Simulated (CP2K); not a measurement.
# SiNH4O (SMILES N[SiH]O): GFN1-xTB

What is the vertical doublet–quartet gap of SiNH4O at GFN1-xTB? 

The results are computed with CP2K 2026.2.

6 further runs of the same task are left out: 3 that didn't finish, 3 set aside as unsound or not needed. Runs told in other sessions of the task aren't counted.

## (1) Starting point

SiNH4O: 7 atoms, total charge 0, spin state doublet. As SMILES, `N[SiH]O`. The coordinates come from a PBE0-D4/def2-TZVP relaxation. This is one conformer, not always the lowest.

Bond lengths: N1–Si2 1.723 Å, Si2–O3 1.649 Å, N1–H4 1.008 Å, N1–H5 1.009 Å, Si2–H6 1.500 Å, O3–H7 0.961 Å. Angles: N1–Si2–O3 109.4°, N1–Si2–H6 104.3°, O3–Si2–H6 112.7°, Si2–N1–H4 120.5°, Si2–N1–H5 118.7°, Si2–O3–H7 115.8°, H4–N1–H5 110.8°.

## (2) A single-point energy at GFN1-xTB

calc.inp

```
&GLOBAL
  PROJECT calc
  RUN_TYPE ENERGY
  PRINT_LEVEL MEDIUM
&END

&FORCE_EVAL
  METHOD Quickstep
  &DFT
    MULTIPLICITY 2
    LSD T
    # Quickstep
    &QS
      METHOD XTB
      EPS_DEFAULT 1.0E-10
      &XTB
        GFN_TYPE 1
        CHECK_ATOMIC_CHARGES F
      &END
    &END
    # cluster boundary conditions
    &POISSON
      PERIODIC NONE
      POISSON_SOLVER ANALYTIC
    &END
    # SCF settings
    &SCF
      SCF_GUESS ATOMIC
      EPS_SCF 1.0E-06
      MAX_SCF 50
      &OT
        MINIMIZER DIIS
        PRECONDITIONER FULL_ALL
      &END
      &OUTER_SCF
        EPS_SCF 1.0E-06
        MAX_SCF 10
      &END
    &END
    &PRINT
      &MOMENTS
        PERIODIC F
        REFERENCE COM
        MAX_MOMENT 1
      &END
      &MO_CUBES
        NLUMO 1
        NHOMO -1
        WRITE_CUBE F
      &END
      &HIRSHFELD OFF
      &END
    &END
  &END
  &SUBSYS
    # box in angstrom
    &CELL
      ABC 13.3 12.5 13
      PERIODIC NONE
    &END
    &COORD
      UNIT bohr
      N     -1.3131707     1.0361368    -1.0869705
      Si     0.5538787     0.3004665     1.4764430
      O      3.0668365    -1.2706518     0.5107930
      H     -0.6725535     2.2073891    -2.4468174
      H     -3.1857003     1.2721636    -0.8180624
      H     -1.1321349    -1.2508097     3.1458271
      H      2.7984954    -2.4233848    -0.8673843
    &END
    &TOPOLOGY
      &CENTER_COORDINATES
      &END
    &END
  &END
&END
```

Launch:

```bash
$ OMP_NUM_THREADS=1 cp2k.psmp -i calc.inp -o calc.out
```

The program printed:

```text
CP2K| version string:                                       CP2K version 2026.2
[...]
 GLOBAL| Method name                                                        CP2K
[...]
 GLOBAL| Run type                                                         ENERGY
[...]
                             - Atoms:                                          7
[...]
                             - Spherical basis functions:                     25
[...]
 Number of electrons:                                                         10
[...]
     1 OT DIIS     0.15E+00    0.0     0.05684756       -11.8315973119 -1.18E+01
[...]
    12 OT DIIS     0.15E+00    0.0     0.00000084       -11.9415711976 -4.82E-10
  *** SCF run converged in    12 steps ***
[...]
 TB_DIPOLE| Moment [Debye]         -1.21614613       0.42902856      -1.08116265
 TB_DIPOLE| Derivative [a.u.]       0.00000000       0.00000000       0.00000000
[...]
 ENERGY| Total FORCE_EVAL ( QS ) energy [hartree]            -11.941571197585858
[...]
```

Run time: 0.48 s. Hardware: 1 thread of Arm Neoverse V2, shared host.

## (3) The quartet at the same level

qs.inp

```
&GLOBAL
 PROJECT qs
 RUN_TYPE ENERGY
 PRINT_LEVEL MEDIUM
&END GLOBAL
&FORCE_EVAL
 METHOD QS
 &DFT
  MULTIPLICITY 4
  UNRESTRICTED_KOHN_SHAM T
  &QS
   METHOD XTB
   EPS_DEFAULT 1.0E-10
   &XTB
    GFN_TYPE 1
    CHECK_ATOMIC_CHARGES F
   &END XTB
  &END QS
  &POISSON
   PERIODIC NONE
   POISSON_SOLVER ANALYTIC
  &END POISSON
  &SCF
   SCF_GUESS ATOMIC
   EPS_SCF 1.0E-06
   MAX_SCF 50
   &OT
    MINIMIZER DIIS
    PRECONDITIONER FULL_ALL
   &END OT
   &OUTER_SCF
    EPS_SCF 1.0E-06
    MAX_SCF 10
   &END OUTER_SCF
  &END SCF
  ! extra output
  &PRINT
   &MOMENTS
    PERIODIC F
    REFERENCE COM
    MAX_MOMENT 1
   &END MOMENTS
   &MO_CUBES
    NLUMO 1
    NHOMO -1
    WRITE_CUBE F
   &END MO_CUBES
   &HIRSHFELD OFF
   &END HIRSHFELD
  &END PRINT
 &END DFT
 ! atoms, cell and kinds
 &SUBSYS
  ! box in angstrom
  &CELL
   ABC 13.3 12.5 13
   PERIODIC NONE
  &END CELL
  &COORD
   UNIT bohr
   N     -1.3131707     1.0361368    -1.0869705
   Si     0.5538787     0.3004665     1.4764430
   O      3.0668365    -1.2706518     0.5107930
   H     -0.6725535     2.2073891    -2.4468174
   H     -3.1857003     1.2721636    -0.8180624
   H     -1.1321349    -1.2508097     3.1458271
   H      2.7984954    -2.4233848    -0.8673843
  &END COORD
  &TOPOLOGY
   &CENTER_COORDINATES
   &END CENTER_COORDINATES
  &END TOPOLOGY
 &END SUBSYS
&END FORCE_EVAL
```

Launch:

```bash
$ OMP_NUM_THREADS=1 cp2k.psmp -i qs.inp > qs.out 2>&1
```

The program printed:

```text
CP2K| version string:                                       CP2K version 2026.2
[...]
 GLOBAL| Method name                                                        CP2K
[...]
 GLOBAL| Run type                                                         ENERGY
[...]
                             - Atoms:                                          7
[...]
                             - Spherical basis functions:                     25
[...]
 Number of electrons:                                                         11
[...]
     1 OT DIIS     0.15E+00    0.0     0.04818032       -11.5263370928 -1.15E+01
[...]
    34 OT DIIS     0.15E+00    0.0     0.00000082       -11.6413695027 -4.57E-10
  *** SCF run converged in    34 steps ***
[...]
 TB_DIPOLE| Moment [Debye]         -1.36874512      -0.06009984      -0.80331724
 TB_DIPOLE| Derivative [a.u.]       0.00000000       0.00000000       0.00000000
[...]
 ENERGY| Total FORCE_EVAL ( QS ) energy [hartree]            -11.641369502703354
[...]
```

Wall time 0.77 s (1 thread of Arm Neoverse V2, shared host).

## (4) Outcome

At GFN1-xTB:

| quantity | value |
| --- | --- |
| doublet: total energy | -11.94157 Eh |
| doublet: dipole moment (from atomic charges alone) | 1.68 D |
| doublet: HOMO energy (highest over α and β) | -8.10 eV |
| doublet: dispersion energy | -4.29 kJ/mol |
| quartet: total energy | -11.64137 Eh |
| quartet: dipole moment (from atomic charges alone) | 1.59 D |
| quartet: HOMO energy (highest over α and β) | -3.73 eV |
| quartet: dispersion energy | -4.29 kJ/mol |
| vertical energy of the quartet above the doublet | 8.169 eV |

What this shows: The method runs without spin polarisation, so open shells lack the exchange term that lowers high spin: such gaps come out too high and can have the wrong sign. At this shape the quartet lies 8.17 eV (188 kcal/mol) above the doublet. The dipole (doublet) comes from point charges on the atoms alone, without atomic dipoles, so it is partial. The dipole (quartet) comes from point charges on the atoms alone, without atomic dipoles, so it is partial.
